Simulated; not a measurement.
# CH2O: interaction energy of a dimer with the counterpoise correction in Python

How strongly do two molecules of CH2O bind, and how much of that is basis error? Wanted for CH2O: the interaction energy of a dimer with the counterpoise correction.

Computed with an electronic-structure code through its Python package. Level of theory: PBE/def2-SVP.

## 1. Starting point

Bond lengths: C1–O2 1.192 Å, C1–H3 1.103 Å, C1–H4 1.103 Å. Angles: O2–C1–H3 122.8°, O2–C1–H4 122.8°, H3–C1–H4 114.4°.

The script holds or builds the structure itself.

## 2. Script

run_dimer.py

```python
import dft

FIRST = [
    ("C", (0.0042, 0.0, -0.0023)),
    ("O", (0.6921, 0.5455, 0.8038)),
    ("H", (-0.5457, 0.5466, -0.7869)),
    ("H", (-0.1506, -1.092, -0.0147)),
]
SECOND = [
    ("C", (1.4793, 0.798, -3.2711)),
    ("O", (1.1871, 0.8735, -2.118)),
    ("H", (2.4621, 0.4351, -3.6163)),
    ("H", (0.7963, 1.103, -4.0817)),
]

def energy(atoms, ghosts=()):
    molecule = dft.Crystal.molecule()
    for symbol, xyz in atoms:
        molecule = molecule.atom(symbol, xyz)
    calc = (
        molecule.calculation()
        .basis(gaussian="def2-SVP")
        .functional("PBE")
    )
    deck = calc.input()
    if ghosts:
        deck = deck.set(dft.key.basis.gaussian.ghost_atoms, [{"symbol": s, "position_ang": list(xyz)} for s, xyz in ghosts])
    return dft.Session.from_dict(deck).plan().execute().report["free_energy_ev"]

both = energy(FIRST + SECOND)
alone = energy(FIRST) + energy(SECOND)
ghosted = energy(FIRST, SECOND) + energy(SECOND, FIRST)
print(f"dimer {both:.6f} eV")
print(f"interaction, uncorrected   {96.485332 * (both - alone):8.3f} kJ/mol")
print(f"interaction, counterpoise  {96.485332 * (both - ghosted):8.3f} kJ/mol")
print(f"basis-set superposition    {96.485332 * (alone - ghosted):8.3f} kJ/mol")
```

## 3. What the engine is handed

The package turns the script's settings into the engine's input (first run):

```yaml
crystal:
  periodic: [false, false, false]
  atoms:
    - { symbol: C, position_ang: [0.0042, 0.0, -0.0023] }
    - { symbol: O, position_ang: [0.6921, 0.5455, 0.8038] }
    - { symbol: H, position_ang: [-0.5457, 0.5466, -0.7869] }
    - { symbol: H, position_ang: [-0.1506, -1.092, -0.0147] }
    - { symbol: C, position_ang: [1.4793, 0.798, -3.2711] }
    - { symbol: O, position_ang: [1.1871, 0.8735, -2.118] }
    - { symbol: H, position_ang: [2.4621, 0.4351, -3.6163] }
    - { symbol: H, position_ang: [0.7963, 1.103, -4.0817] }
basis:
  gaussian:
    orbitals: def2-SVP
hamiltonian:
  xc: pbe
```

## 4. Running it

On the command line:

```bash
> python run_dimer.py
```

The log of the run:

```text
dimer -6219.501897 eV
interaction, uncorrected      3.676 kJ/mol
interaction, counterpoise    11.674 kJ/mol
basis-set superposition       7.998 kJ/mol
```

It took 3.4 s on 1 thread of Arm Neoverse V2, shared host; peak memory 0.16 GiB.

## 5. Inputs of later runs

The engine's inputs for some of the other runs:

Run 2, against run 1:

```diff
@@ -8,4 +7,0 @@
-    - { symbol: C, position_ang: [1.4793, 0.798, -3.2711] }
-    - { symbol: O, position_ang: [1.1871, 0.8735, -2.118] }
-    - { symbol: H, position_ang: [2.4621, 0.4351, -3.6163] }
-    - { symbol: H, position_ang: [0.7963, 1.103, -4.0817] }
```

Run 3, against run 1:

```diff
@@ -4,4 +3,0 @@
-    - { symbol: C, position_ang: [0.0042, 0.0, -0.0023] }
-    - { symbol: O, position_ang: [0.6921, 0.5455, 0.8038] }
-    - { symbol: H, position_ang: [-0.5457, 0.5466, -0.7869] }
-    - { symbol: H, position_ang: [-0.1506, -1.092, -0.0147] }
```

Run 4, against run 1:

```diff
@@ -8,4 +7,0 @@
-    - { symbol: C, position_ang: [1.4793, 0.798, -3.2711] }
-    - { symbol: O, position_ang: [1.1871, 0.8735, -2.118] }
-    - { symbol: H, position_ang: [2.4621, 0.4351, -3.6163] }
-    - { symbol: H, position_ang: [0.7963, 1.103, -4.0817] }
@@ -14,0 +11,5 @@
+    ghost_atoms:
+      - { symbol: C, position_ang: [1.4793, 0.798, -3.2711] }
+      - { symbol: O, position_ang: [1.1871, 0.8735, -2.118] }
+      - { symbol: H, position_ang: [2.4621, 0.4351, -3.6163] }
+      - { symbol: H, position_ang: [0.7963, 1.103, -4.0817] }
```

Lines on the test bed's own set-up are left out of the output.

## 6. The engine's runs

One row for each of the 5 runs:

```csv
run,system,ghost atoms,energy (eV),SCF cycles,CPU time (s)
1,C2H4O2,not set,-6219.5019,15,0.99
2,CH2O,not set,-3109.7699,12,0.26
3,CH2O,not set,-3109.7700,12,0.26
4,CH2O,a list of 4,-3109.7782,12,0.73
5,CH2O,a list of 4,-3109.8447,12,0.73
```

Totals carry meaning only in balanced differences at one level of theory.

## 7. Outcome

| quantity | value |
| --- | --- |
| interaction energy, uncorrected | 3.676 kJ/mol |
| interaction energy, counterpoise | 11.674 kJ/mol |
| runs compared | 5 |

In words: The pair is unbound at this geometry and level. Uncorrected it is 3.676 kJ/mol, with the counterpoise correction 11.674 kJ/mol; the difference, 8.00 kJ/mol, is the superposition error. The pose is repulsive. The dimer is a generated trial pose of unrelaxed monomers, not a minimum, so the figure is no binding energy, and the basis set is small. This level lacks the dispersion part of the attraction (electrostatics and induction are there), which can decide the sign where the interaction is weak.
